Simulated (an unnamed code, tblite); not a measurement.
Errors in the dipole moment

6 molecules; the dipole moment in D, computed less measured. Shapes, held fixed at every level: PBE0-D4/def2-TZVP. No vibrational averaging. Dipoles are compared by magnitude; molecules under 1 D, whose direction can flip, are left out. Programs: unnamed code, tblite 0.8.0. Measured values: NIST CCCBDB.

Levels: A = GFN1-xTB; B = r2SCAN-D4/def2-TZVPP; C = B3LYP-D4/def2-TZVPP; D = wB97M-V/def2-TZVPP.

```csv
molecule,measured,A,B,C,D
SO2 (sulfur dioxide),1.63,+0.75,-0.05,+0.10,+0.17
CH2Cl2 (dichloromethane),1.60,+0.27,+0.06,+0.03,+0.03
C2H3Cl (SMILES C=CCl),1.45,-0.03,-0.09,-0.10,-0.07
C2H4O (acetaldehyde),2.69,+1.16,+0.08,+0.11,+0.11
C3H4O2 (SMILES O=C1CCO1),4.18,+1.17,-0.03,+0.05,+0.07
C3H5N (propanenitrile),4.02,-0.09,+0.13,+0.08,+0.08
```

**Question.** Which level does best on this set, which worst, and which err to one side?

**Answer.** 
```
               level                    kind  mean error  mean absolute error  worst case
            GFN1-xTB          semi-empirical      +0.538                0.578      C3H4O2
r2SCAN-D4/def2-TZVPP                meta-GGA      +0.017                0.073       C3H5N
 B3LYP-D4/def2-TZVPP           global hybrid      +0.045                0.078       C2H4O
  wB97M-V/def2-TZVPP  range-separated hybrid      +0.065                0.088         SO2
```

On this set r2SCAN-D4/def2-TZVPP has the smallest mean absolute error and GFN1-xTB the largest. GFN1-xTB is too high in 4 of 6; B3LYP-D4/def2-TZVPP is too high in 5 of 6; wB97M-V/def2-TZVPP is too high in 5 of 6. The smallest two are near a tie. The set is small.

Time and hardware: timed runs behind this, on various AMD EPYC, Arm Neoverse and Intel Xeon processors. Of these: PBE0-D4/def2-TZVP vibrational analysis in the unnamed code (6 runs, 3 to 9 atoms), 4.9 to 71 s each on 2 to 4 threads. The times give a sense of scale. The hosts were shared, so the times are rough. The unnamed code was a development build.
